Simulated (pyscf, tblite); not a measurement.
**Routes from H₂Si=S + hydrogen chloride (HCl)**

Candidate steps break at most two bonds and form at most two. Each was searched with GFN2-xTB (tblite) first. Single points on ωB97X-D3(BJ)/def2-SVP structures (PySCF, gas phase). Energies: ωB97M-D3(BJ)/def2-TZVP, kcal/mol, from the separated reactants, singlet surface; ΔG‡ with ideal gas, 1 atm, RRHO with modes under 100 cm⁻¹ raised to 100, one conformer, R ln 2 for chiral ones without a mode under 150 cm⁻¹.

```tsv
products	type	ΔE‡	ΔE	ΔG‡ 298 K	ΔG‡ 900 K	ν‡ (cm⁻¹)
HS–SiH₂–Cl	addition across a multiple bond or ene-type step	-2.2	-51.7	6.9	26.6	460i
S=SiH–Cl + H₂	four-centre exchange	14.5	-21.1	23.5	42.8	1151i
```

Row 1: On the reactant side the descent ends in a complex, 6.9 kcal/mol under the separated species and 2.7 kcal/mol under the saddle at ωB97X-D3(BJ)/def2-TZVP. Row 2: On the reactant side the descent ends in a complex, 6.9 kcal/mol under the separated species and 20.2 kcal/mol under the saddle at ωB97X-D3(BJ)/def2-TZVP. 

Candidates for which no direct saddle was found, with how the search ended (this doesn't prove that none exists):
- :HSi–SH + HCl: search ended on a saddle between other species

Plain bond fissions and candidates not yet searched are not listed, and one of them may be faster. Each barrier is that of the saddle found; lower ones may exist.
